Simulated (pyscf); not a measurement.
Single points on ωB97X-D3(BJ)/def2-SVP structures (PySCF, gas phase).

Task: For the elementary gas-phase step `[CH3][CH2][N]([CH2][CH3])[SiH2][OH]` + `[H][H]` → `[CH3][CH2][N]([SiH3])[CH2][CH3]` + `[OH2]` (singlet surface; O–Si, H–H broken, H–Si, H–O formed), what barrier and reaction energy does ωB97M-D3(BJ)/def2-TZVP give, measured from the separated reactants?

Result: ΔE‡ = 52.7 kcal/mol, ΔE = +22.8 kcal/mol. Zero-point energy shifts the barrier by +3.1 kcal/mol. It is a four-centre exchange, with an imaginary mode of 1245i cm⁻¹. One saddle was located; it need not be the lowest between these sides.
